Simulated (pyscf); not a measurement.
PH₃ (SMILES P) + GaH₃ (SMILES [GaH3]) -> H₂P–GaH₂ (SMILES [PH2][GaH2]) + H₂ (SMILES [H][H]) (four-centre exchange; singlet surface; H–P, Ga–H broken, Ga–P, H–H formed). Structures and frequencies: ωB97X-D3(BJ)/def2-SVP in PySCF. Energies in kcal/mol from the separated reactants.

| level | barrier | reaction energy |
|---|---|---|
| PBE/def2-TZVP | [?] | [?] |
| r²SCAN/def2-TZVP | 16.3 | -9.0 |
| PBE0-D3(BJ)/def2-TZVP | 17.5 | -8.5 |
| M06-2X/def2-TZVP | [?] | -9.1 |
| ωB97M-D3(BJ)/def2-TZVP | 24.8 | -5.7 |
| HF/def2-TZVP | 43.9 | -1.0 |

Problem. Some entries are withheld; supply them.

Solution. 
- PBE/def2-TZVP, barrier: 15.4
- PBE/def2-TZVP, reaction energy: -8.9
- M06-2X/def2-TZVP, barrier: 22.2

The functionals in the table span 9.4 kcal/mol in this barrier, from PBE to ωB97M-D3(BJ)/def2-TZVP. On the reactant side the descent ends in a complex, 4.8 kcal/mol under the separated species and 26.2 kcal/mol under the saddle at ωB97X-D3(BJ)/def2-TZVP. At the saddle there is also a short Ga–H contact that neither side keeps. At ωB97X-D3(BJ)/def2-TZVP the barrier from the zero used here is 21.3 kcal/mol. This is the saddle that the search found; another between the same sides may lie lower. Elements up to Kr have no core potential and no relativistic terms here.
